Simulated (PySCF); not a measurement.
Bonds broken one at a time in the series NC-X. Gas-phase values, no solvent. Strings in code marks are SMILES.

Calculation: PBE-D3(BJ)/def2-TZVP (PySCF). 

```
species                      dipole moment (D)
---------------------------  -----------------
whole molecule (`C#N`)                    2.93
whole molecule (`CC#N`)                   3.95
radical fragment (`[C]#N`)                1.13
whole molecule (`N#CSC`)                  4.24
whole molecule (`C(C#N)=C`)               3.90
radical fragment (`[BH2]`)                   ?
```

**Question.** Fill in the missing entries.

**Answer.** 
- radical fragment (`[BH2]`), dipole moment (D): 0.51
